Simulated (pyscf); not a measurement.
A first-order saddle from PySCF, ωB97X-D3(BJ)/def2-SVP:

```xyz
11

S     -3.6033     0.5107    -0.2922
Zn    -1.6768    -0.9569    -0.0475
S     -1.1949    -3.0762     0.0304
H     -3.5936     0.4660    -1.6399
H      0.1324    -2.8487     0.1084
O     -0.8871     0.7910    -0.0416
Si     0.5748     1.5382     0.2096
H     -2.2129     1.1314    -0.1821
H      0.8477     2.5341    -0.8679
H      1.6579     0.5084     0.1995
H      0.6021     2.2428     1.5257
```

Surface: singlet, charge 0. Lowest wavenumbers (cm⁻¹): 826i, 29, 44, 54, 98.

### Question
Name the species on either side of this saddle.

### Answer
HS–Zn–SH (SMILES [SH][Zn][SH]) + HO–SiH₃ (SMILES O[SiH3]) ⇌ H₂S (SMILES S) + H₃Si–O–Zn–SH (SMILES [SiH3][O][Zn][SH]), a four-centre exchange read from left to right: S–Zn, H–O broken and H–S, O–Zn formed. At ωB97M-D3(BJ)/def2-TZVP it lies +0.27 eV from the left side and -0.11 eV from the right (each side as separated species at their lowest structures found; that of H₃Si–O–Zn–SH keeps one soft imaginary mode, 22i cm⁻¹, so it is not a strict minimum). On the reactant side the descent ends in an adduct with a O–Zn contact (not fully relaxed), 0.59 eV under the separated species and 0.76 eV under the saddle at ωB97X-D3(BJ)/def2-TZVP. On the product side the descent ends in an adduct with a S–Zn contact, 0.55 eV under the separated species and 0.32 eV under the saddle at ωB97X-D3(BJ)/def2-TZVP. At ωB97M-D3(BJ) the saddle lies under the separated products, which points to a path from their complex (located at ωB97X-D3(BJ) alone), and parting the products costs more than the saddle. What is counted as formed (O–Zn) is already present as a longer contact in the reactant adduct; forming that adduct is a step of its own. What is counted as broken (S–Zn) persists as a longer contact in the product adduct; parting that adduct is a step of its own. At ωB97X-D3(BJ)/def2-TZVP the barrier from the zero used here is 0.17 eV. One saddle was located; it need not be the lowest between these sides. Elements up to Kr have no core potential and no relativistic terms here.
